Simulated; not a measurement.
in.yaml

```yaml
crystal:
  periodic: [false, false, false]
  atoms:
    - {symbol: Ga, position_ang: [0.000000, 0.009778, 0.363153]}
    - {symbol: Be, position_ang: [0.000000, -0.249101, -2.612262]}
    - {symbol: H, position_ang: [0.000000, 1.550888, -1.763963]}
basis:
  gaussian: {orbitals: def2-SVP}
magnetization: {spin_polarized: false}
correlation: {method: ccsdt, electrons: outside_noble_gas, diis_vectors: 12}
accuracy: high
scf: {omitted_lower_state_checks: [cluster_reference]}
output: {forces: true}
```

```sh
$ dft run in.yaml --threads 1 --pin off --events-out ev --progress --plain --max-ram 2393MiB
```

The program prints:

```
these checks for a lower state are left out or cut short: cluster_reference
881 factors; integrals over basis functions are off by at most 4.3e-9 eV
mean field evaluation 1: about -52736.4143 eV, gradient 9.3e0 eV
mean field evaluation 2: about -52736.4592 eV, gradient 9.4e0 eV
mean field evaluation 4: about -52737.3283 eV, gradient 1.6e0 eV
mean field evaluation 8: about -52737.3554 eV, gradient 9.5e-3 eV
mean field evaluation 16: about -52716.5161 eV, gradient 2.7e1 eV
mean field evaluation 32: about -52733.2808 eV, gradient 9.3e-9 eV
mean field evaluation 64: about -52733.2808 eV, gradient 1.5e-2 eV
mean field -52737.35535469 eV, -1938.0620626215 hartree, gradient 1.6e-8 eV, S^2 0.000000; 4 other end points of the search recorded, 0 dependent functions left out; unrestricted orbitals would lower it
15 core orbitals not correlated: weight in the atoms' cores, before any rotation towards them, 1.000 or more for the frozen orbitals, at most 0.000 for the correlated occupied ones
reference -52737.35535469 eV, -1938.0620626215 hartree; 3, 3 occupied and 28, 28 virtual orbitals, 881 factors
second order -2.18993944 eV of doubles, -0.00000000 eV of singles
cycle   1  -2.73636610 eV  change   -5.5e-1 eV  update   1.2e-1
cycle   2  -3.12911348 eV  change   -3.9e-1 eV  update   6.7e-2
cycle   3  -3.31393459 eV  change   -1.8e-1 eV  update   4.2e-2
...
cycle  22  -3.34743285 eV  change    1.5e-7 eV  update   1.2e-7
cycle  23  -3.34743281 eV  change    3.1e-8 eV  update   6.2e-8
cycle  24  -3.34743285 eV  change   -3.3e-8 eV  update   5.9e-8
cycle  25  -3.34743285 eV  change  -7.7e-10 eV  update   3.3e-8
cycle  26  -3.34743285 eV  change   -5.7e-9 eV  update   1.7e-8
cycle  27  -3.34743286 eV  change   -6.6e-9 eV  update   7.6e-9
cycle  28  -3.34743286 eV  change  -5.5e-10 eV  update   4.1e-9
cycle  29  -3.34743286 eV  change   -1.2e-9 eV  update   2.1e-9
cycle  30  -3.34743286 eV  change  -1.2e-10 eV  update   1.0e-9
cycle  31  -3.34743286 eV  change   1.6e-11 eV  update  4.7e-10
the calculation of the forces begins
Total energy: -52740.70278755 eV, -1938.1850785103 hartree
Atom 0 at     0.000000     0.009778     0.363153 Å, force     0.000000     0.440266    -1.412971 eV/Å
Atom 1 at     0.000000    -0.249101    -2.612262 Å, force     0.000000     0.912502     1.119518 eV/Å
Atom 2 at     0.000000     1.550888    -1.763963 Å, force    -0.000000    -1.352768     0.293452 eV/Å
Dipole moment:    -0.000000    -0.085822     0.460567 e Å
Checks for a lower state left out: cluster_reference
```

Forces (eV/Å):
```
Ga   0.000  0.440 -1.413
Be   0.000  0.913  1.120
H    0.000 -1.353  0.293
```

The T1 diagnostic is 0.050.

Ran on 1 thread of Arm Neoverse V2, shared host: 9 s wall, 0.14 GiB peak host memory.
